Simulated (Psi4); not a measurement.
**NO2F (nitryl fluoride): LDA0/pcseg-3 (density fitting)**

Aim: the energy change on altering one bond length of NO2F (nitryl fluoride) at LDA0/pcseg-3 (density fitting), from 2 runs. 

The calculation is run with Psi4 1.11.

2 further runs of the same task are left out: 1 that didn't finish, 1 set aside as unsound or not needed.

## Step 1: Starting point

The species is NO2F (4 atoms), meant as a singlet with charge 0. SMILES: `O=[N+]([O-])F`. The shape is that of a GFN2-xTB optimisation.

Bond lengths: O1–N2 1.145 Å, N2–O3 1.145 Å. Angles: O1–N2–O3 140.2°. A long bond or contact: N2–F4 1.545 Å.

## Step 2: Energy and forces at LDA0/pcseg-3 (density fitting)

The input, input.dat:

```
memory 1.6 GB

molecule m {
  0 1
  O      0.188740     0.465950     1.115660
  N      0.109710    -0.098240     0.122020
  O      0.475520    -1.064170    -0.373030
  F     -0.773970     0.696460    -0.864650
  no_reorient
  no_com
}

set globals {
  basis     pcseg-3
  reference rks
}

gradient("lda0")
```

The run is started by

```console
$ psi4 -n 1 input.dat output.dat
```

output.dat, cut to the lines that bear on the results:

```text
[...]
  Running in c1 symmetry.
[...]
  Nuclear repulsion =  123.467880182532227
[...]
  Multiplicity = 1
[...]
  Nalpha       = 16
  Nbeta        = 16
[...]
    Number of basis functions: 240
[...]
   @DF-RKS iter   1:  -302.96083637169295   -9.05130e-04   2.78737e-03 DIIS/ADIIS
[...]
   @DF-RKS iter  11:  -303.09429763075224   -8.07177e-12   3.43209e-09 DIIS
[...]
    Orbital Energies [Eh]
    ---------------------
    Doubly Occupied:
       1A    -24.659007     2A    -19.230694     3A    -19.230670
       4A    -14.644266     5A     -1.399359     6A     -1.236455
       7A     -1.192212     8A     -0.721416     9A     -0.666899
      10A     -0.659940    11A     -0.622607    12A     -0.462326
      13A     -0.435377    14A     -0.425951    15A     -0.419143
      16A     -0.389345
[...]
  @DF-RKS Final Energy:  -303.09429763075224
   => Energetics <=
    Nuclear Repulsion Energy =            123.4678801825322267
    One-Electron Energy =                -663.8415781539817999
    Two-Electron Energy =                 261.4646205534925230
    DFT Exchange-Correlation Energy =     -24.1852202127951870
    Empirical Dispersion Energy =           0.0000000000000000
    VV10 Nonlocal Energy =                  0.0000000000000000
    Total Energy =                       -303.0942976307522372
[...]
 Multipole Moments:
 ------------------------------------------------------------------------------------
     Multipole            Electronic (a.u.)      Nuclear  (a.u.)        Total (a.u.)
 ------------------------------------------------------------------------------------
 L = 1.  Multiply by 2.5417464519 to convert [e a0] to [Debye]
 Dipole X            :          1.9532089           -1.6699132            0.2832957
 Dipole Y            :         -1.7562274            1.5017654           -0.2544621
 Dipole Z            :          2.1804904           -1.8645361            0.3159543
 Magnitude           :                                                    0.4948076
[...]
  -Total Gradient:
     Atom            X                  Y                   Z
    ------   -----------------  -----------------  -----------------
       1       -0.004280155106    -0.007253619176    -0.020292324951
       2        0.027117792532    -0.024097535426     0.029973228619
       3       -0.009197702159     0.019134132372     0.005448355228
       4       -0.013619578576     0.012199269525    -0.015105934469
[...]
```

Wall time 14 s (1 thread of AMD EPYC 7B13 (Zen 3), shared host); peak memory 0.5 GiB.

## Step 3: The distorted shape, same level

The input, calc.py:

```python
import psi4

psi4.set_memory('1600 MB')
psi4.set_num_threads(1)
psi4.set_output_file('fno2.out', False)

m = psi4.geometry("""
0 1
O      0.204543     0.578765     1.314348
N      0.109710    -0.098240     0.122020
O      0.475520    -1.064170    -0.373030
F     -0.773970     0.696460    -0.864650
no_reorient
no_com
""")

psi4.set_options({
    'reference': 'rks',
})

result, w = psi4.gradient('lda0/pcseg-3', return_wfn=True)
print('gradient / Eh bohr^-1')
print(result.np.round(6))
print(f'energy = {w.energy():.10f} Eh')
```

The run is started by

```console
$ python calc.py
```

fno2.out, cut to the lines that bear on the results:

```text
[...]
  Running in c1 symmetry.
[...]
  Nuclear repulsion =  116.441854227845013
[...]
  Multiplicity = 1
[...]
  Nalpha       = 16
  Nbeta        = 16
[...]
    Number of basis functions: 240
[...]
   @DF-RKS iter   1:  -302.88197997077975   -3.47691e-01   2.96807e-03 ADIIS/DIIS
[...]
   @DF-RKS iter  12:  -303.04893987003766   -1.25056e-11   3.06154e-09 DIIS
[...]
    Orbital Energies [Eh]
    ---------------------
    Doubly Occupied:
       1A    -24.686905     2A    -19.269248     3A    -19.214961
       4A    -14.647168     5A     -1.366587     6A     -1.213276
       7A     -1.105104     8A     -0.741358     9A     -0.648652
      10A     -0.631751    11A     -0.615184    12A     -0.465324
      13A     -0.453882    14A     -0.427171    15A     -0.394639
      16A     -0.376108
[...]
  @DF-RKS Final Energy:  -303.04893987003766
   => Energetics <=
    Nuclear Repulsion Energy =            116.4418542278450133
    One-Electron Energy =                -650.0763782706117127
    Two-Electron Energy =                 254.6224448575954682
    DFT Exchange-Correlation Energy =     -24.0368606848664825
    Empirical Dispersion Energy =           0.0000000000000000
    VV10 Nonlocal Energy =                  0.0000000000000000
    Total Energy =                       -303.0489398700376569
[...]
 Multipole Moments:
 ------------------------------------------------------------------------------------
     Multipole            Electronic (a.u.)      Nuclear  (a.u.)        Total (a.u.)
 ------------------------------------------------------------------------------------
 L = 1.  Multiply by 2.5417464519 to convert [e a0] to [Debye]
 Dipole X            :          1.6609388           -1.4310064            0.2299323
 Dipole Y            :         -3.6532801            3.2072810           -0.4459991
 Dipole Z            :         -1.2233846            1.1391912           -0.0841935
 Magnitude           :                                                    0.5087953
[...]
  -Total Gradient:
     Atom            X                  Y                   Z
    ------   -----------------  -----------------  -----------------
       1        0.007618975141     0.086208522370     0.141302306223
       2        0.018369730066    -0.090991000562    -0.086232311766
       3       -0.002083486812    -0.012633640342    -0.022711098784
       4       -0.023889343438     0.017417907008    -0.032320987384
[...]
```

On the terminal:

```text
gradient / Eh bohr^-1
[[ 0.007619  0.086209  0.141302]
 [ 0.01837  -0.090991 -0.086232]
 [-0.002083 -0.012634 -0.022711]
 [-0.023889  0.017418 -0.032321]]
energy = -303.0489398700 Eh
```

Run time: 14 s. Hardware: 1 thread of AMD EPYC 7B13 (Zen 3), shared host; peak memory 0.5 GiB.

## Step 4: What came out

At LDA0/pcseg-3 (density fitting):

| quantity | value |
| --- | --- |
| first shape: total energy | -303.09430 Eh |
| first shape: dipole moment | 1.26 D |
| first shape: HOMO energy | -10.59 eV |
| first shape: LUMO energy | -2.51 eV |
| first shape: HOMO–LUMO gap | 8.09 eV |
| first shape: largest force on an atom | 2.420 eV/Å |
| distorted shape: total energy | -303.04894 Eh |
| distorted shape: dipole moment | 1.29 D |
| distorted shape: HOMO energy | -10.23 eV |
| distorted shape: LUMO energy | -3.77 eV |
| distorted shape: HOMO–LUMO gap | 6.47 eV |
| distorted shape: largest force on an atom | 8.521 eV/Å |
| energy change with the O1–N2 bond stretched from 1.145 to 1.374 Å | 1.234 eV |

What this shows: With the O1–N2 bond stretched from 1.145 to 1.374 Å the energy rises by 1.23 eV (28 kcal/mol). The first shape isn't relaxed at this level, so the change isn't measured from a minimum. The largest force (first shape) is 2.42 eV/Å: the shape isn't a stationary point for this species at this level.
